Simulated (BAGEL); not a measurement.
# RI-MP2/STO-3G (density fitting with svp-jkfit) run of F4S (sulfur tetrafluoride)

What is the energy change on altering one bond length of F4S (sulfur tetrafluoride) at RI-MP2/STO-3G (density fitting with svp-jkfit)? 

The calculation is run with BAGEL 1.2.2.

## Step 1: The molecule

F4S: 5 atoms, total charge 0, spin state singlet. SMILES: `FS(F)(F)F`. The shape is that of a PBE0-D4/def2-TZVP optimisation.

Bond lengths: F1–S2 1.553 Å, S2–F3 1.649 Å, S2–F4 1.649 Å, S2–F5 1.553 Å. Angles: F1–S2–F3 87.6°, F1–S2–F4 87.6°, F1–S2–F5 101.3°, F3–S2–F4 172.5°, F3–S2–F5 87.6°, F4–S2–F5 87.6°.

## Step 2: Energy and gradient at RI-MP2/STO-3G (density fitting with svp-jkfit)

calc.json reads:

```json
{ "bagel": [

{
  "title": "molecule",
  "basis": "sto-3g",
  "df_basis": "svp-jkfit",
  "angstrom": true,
  "geometry": [
    { "atom": "F", "xyz": [   -0.561200,   -0.228000,    1.172800 ] },
    { "atom": "S", "xyz": [    0.064000,   -0.357400,   -0.243000 ] },
    { "atom": "F", "xyz": [    1.536700,   -0.462000,    0.491400 ] },
    { "atom": "F", "xyz": [   -1.440100,   -0.077300,   -0.858200 ] },
    { "atom": "F", "xyz": [    0.400600,    1.124600,   -0.563100 ] }
  ]
},
{
  "title": "force",
  "method": [
    { "title": "mp2", "ncore": 9 }
  ]
}

]}
```

Command:

```console
$ BAGEL_NUM_THREADS=1 BAGEL calc.json > calc.out
```

Log:

```text
* using 1 threads per process

  ===============================================================
  ===============================================================

  *** Geometry ***

  { "atom" : "F", "xyz" : [     -1.060514,     -0.430858,      2.216271 ] },
  { "atom" : "S", "xyz" : [      0.120942,     -0.675388,     -0.459203 ] },
  { "atom" : "F", "xyz" : [      2.903942,     -0.873053,      0.928611 ] },
  { "atom" : "F", "xyz" : [     -2.721395,     -0.146076,     -1.621763 ] },
  { "atom" : "F", "xyz" : [      0.757024,      2.125186,     -1.064105 ] },

  Number of auxiliary basis functions:      436

  Since a DF basis is specified, we compute 2- and 3-index integrals:
    o Being stored without compression. Storage requirement is 0.003 GB

  Number of basis functions:       29
  Number of electrons      :       52

    * METHOD: MOLECULE                             0.10

  The gradients will be computed analytically.

  *** RHF ***

  === Nuclear Repulsion ===
   298.7190389404

      * DIIS with orbital gradients will be used.

  === RHF iteration (sto-3g) ===
      0       -784.79352529          0.02483942           0.02
      1       -784.99678785          0.00461483           0.02
      2       -785.00395593          0.00120392           0.02
      3       -785.00524415          0.00019419           0.02
      4       -785.00528073          0.00003818           0.02
      5       -785.00528200          0.00000963           0.02
      6       -785.00528208          0.00000278           0.01
      7       -785.00528208          0.00000070           0.01
      8       -785.00528208          0.00000014           0.01
      9       -785.00528208          0.00000002           0.01
     10       -785.00528208          0.00000001           0.01
    * SCF iteration converged.

    * Permanent dipole moment:
           (   -0.037696,     0.210103,     0.142716) a.u.

  === DF-MP2 calculation ===

    * freezing 9 orbitals

      MP2 correlation energy:   -0.1053474756

    * Permanent dipole moment: MP2 unrelaxed
           (   -0.035210,     0.196226,     0.133286) a.u.

  === Z-vector iteration ===

      0     0.00079882857440           0.00
      1     0.00015289879632           0.00
      2     0.00002317526933           0.00
      3     0.00000509268418           0.00
      4     0.00000141056977           0.00
      5     0.00000035558791           0.00
      6     0.00000003384221           0.00
      7     0.00000000663291           0.00

    * Permanent dipole moment: MP2 relaxed
           (   -0.032624,     0.181794,     0.123490) a.u.

  * Nuclear energy gradient

    o Atom   0
        x          0.0509423467
        y         -0.0022774535
        z         -0.1130207229
    o Atom   1
        x         -0.0292443504
        y          0.1635053143
        z          0.1111898960
    o Atom   2
        x         -0.0508691219
        y         -0.0156004427
        z         -0.0403436066
    o Atom   3
        x          0.0589767875
        y         -0.0297872295
        z          0.0094628551
    o Atom   4
        x         -0.0298056619
        y         -0.1158401885
        z          0.0327115784

    * METHOD: FORCE                                0.81

  ===============================================================
```

Run time: 1 s. Hardware: 1 thread of Arm Neoverse V2, shared host.

## Step 3: The distorted shape at the same level

job.json reads:

```json
{ "bagel" : [

{
  "title" : "molecule",
  "basis" : "sto-3g",
  "df_basis" : "svp-jkfit",
  "angstrom" : "true",
  "geometry" : [
    { "atom" : "F", "xyz" : [   -0.708491,   -0.217538,    1.099349 ] },
    { "atom" : "S", "xyz" : [   -0.083291,   -0.346938,   -0.316451 ] },
    { "atom" : "F", "xyz" : [    1.536700,   -0.462000,    0.491400 ] },
    { "atom" : "F", "xyz" : [   -1.587391,   -0.066838,   -0.931651 ] },
    { "atom" : "F", "xyz" : [    0.253309,    1.135062,   -0.636551 ] }
  ]
},
{
  "title" : "force",
  "method" : [
    {
      "title" : "mp2",
      "ncore" : 9
    }
  ]
}

]}
```

Command:

```console
$ BAGEL_NUM_THREADS=1 BAGEL job.json > job.out
```

Log:

```text
* using 1 threads per process

  ===============================================================
  ===============================================================

  *** Geometry ***

  { "atom" : "F", "xyz" : [     -1.338854,     -0.411087,      2.077469 ] },
  { "atom" : "S", "xyz" : [     -0.157397,     -0.655618,     -0.598006 ] },
  { "atom" : "F", "xyz" : [      2.903942,     -0.873053,      0.928611 ] },
  { "atom" : "F", "xyz" : [     -2.999734,     -0.126306,     -1.760565 ] },
  { "atom" : "F", "xyz" : [      0.478685,      2.144956,     -1.202907 ] },

  Number of auxiliary basis functions:      436

  Since a DF basis is specified, we compute 2- and 3-index integrals:
    o Being stored without compression. Storage requirement is 0.003 GB

  Number of basis functions:       29
  Number of electrons      :       52

    * METHOD: MOLECULE                             0.10

  The gradients will be computed analytically.

  *** RHF ***

  === Nuclear Repulsion ===
   291.9027210040

      * DIIS with orbital gradients will be used.

  === RHF iteration (sto-3g) ===
      0       -784.75288480          0.02599607           0.02
      1       -784.98536909          0.00606068           0.01
      2       -784.99736868          0.00142974           0.02
      3       -784.99899572          0.00045989           0.02
      4       -784.99915509          0.00007755           0.02
      5       -784.99916028          0.00001920           0.02
      6       -784.99916059          0.00000672           0.01
      7       -784.99916063          0.00000194           0.01
      8       -784.99916063          0.00000043           0.01
      9       -784.99916063          0.00000007           0.01
     10       -784.99916063          0.00000002           0.01
     11       -784.99916063          0.00000001           0.01
     12       -784.99916063          0.00000000           0.01
    * SCF iteration converged.

    * Permanent dipole moment:
           (    0.254179,     0.156001,     0.262275) a.u.

  === DF-MP2 calculation ===

    * freezing 9 orbitals

      MP2 correlation energy:   -0.1143959700

    * Permanent dipole moment: MP2 unrelaxed
           (    0.237396,     0.143741,     0.243429) a.u.

  === Z-vector iteration ===

      0     0.00086634976889           0.00
      1     0.00017276189254           0.00
      2     0.00003185655329           0.00
      3     0.00000922075304           0.00
      4     0.00000229486819           0.00
      5     0.00000057935971           0.00
      6     0.00000015283789           0.00
      7     0.00000001437926           0.00
      8     0.00000000265015           0.00

    * Permanent dipole moment: MP2 relaxed
           (    0.203477,     0.135008,     0.217848) a.u.

  * Nuclear energy gradient

    o Atom   0
        x          0.0478149572
        y         -0.0022202513
        z         -0.1114787426
    o Atom   1
        x         -0.1129646739
        y          0.1623393135
        z          0.0638966442
    o Atom   2
        x          0.0324408226
        y         -0.0190975902
        z          0.0030887803
    o Atom   3
        x          0.0637728916
        y         -0.0278688420
        z          0.0136157222
    o Atom   4
        x         -0.0310639975
        y         -0.1131526300
        z          0.0308775958

    * METHOD: FORCE                                0.84

  ===============================================================
```

Wall time 1.1 s (1 thread of Arm Neoverse V2, shared host).

## Step 4: Results

Level: RI-MP2/STO-3G (density fitting with svp-jkfit), 9 core orbitals frozen.

| quantity | value |
| --- | --- |
| first shape: total energy | -785.11063 Eh |
| first shape: dipole moment (of the density that the program reports) | 0.56 D |
| first shape: correlation energy (9 core orbitals frozen) | -105.3 mEh |
| first shape: largest force on an atom | 10.278 eV/Å |
| distorted shape: total energy | -785.11356 Eh |
| distorted shape: dipole moment (of the density that the program reports) | 0.83 D |
| distorted shape: correlation energy (9 core orbitals frozen) | -114.4 mEh |
| distorted shape: largest force on an atom | 10.688 eV/Å |
| energy change with the S2–F3 bond stretched from 1.649 to 1.814 Å | -0.080 eV |

**Reading.** With the S2–F3 bond stretched from 1.649 to 1.814 Å the energy falls by 0.08 eV (7.7 kJ/mol). The first shape isn't relaxed at this level, so the change isn't measured from a minimum. The largest force (first shape) is 10.28 eV/Å: the shape isn't a stationary point for this species at this level.
